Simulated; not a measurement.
input.yaml

```yaml
crystal:
  periodic: [false, false, false]
  atoms:
    - { symbol: Al, position_ang: [0.0, 0.0, 0.0] }
    - { symbol: F, position_ang: [1.2241, 0.0, 1.44] }
    - { symbol: H, position_ang: [1.739, 0.0, 0.2708] }
    - { symbol: H, position_ang: [-1.351, 0.0, -0.78] }
basis:
  gaussian: { orbitals: def2-SVP }
hamiltonian:
  xc: pbe
relax:
  f_tol: 0.15
  max_steps: 25
  restrain:
    - { distance: [1, 2], at: 0.92, k: 30.0 }
    - { distance: [0, 1], at: 2.89, k: 30.0 }
    - { distance: [0, 2], at: 2.76, k: 30.0 }
```

Command:

```bash
$ dft run input.yaml --threads 1 --pin off --max-ram 2048MiB --backend cpu --events-out ev --progress --plain --runs-dir out
```

Hardware: 1 thread of Arm Neoverse V1, on a shared host.

Task: Roughly how long does this run take, and how much memory?

Result: 8.3 s, with a peak of 0.096 GiB, for 10 ionic steps.
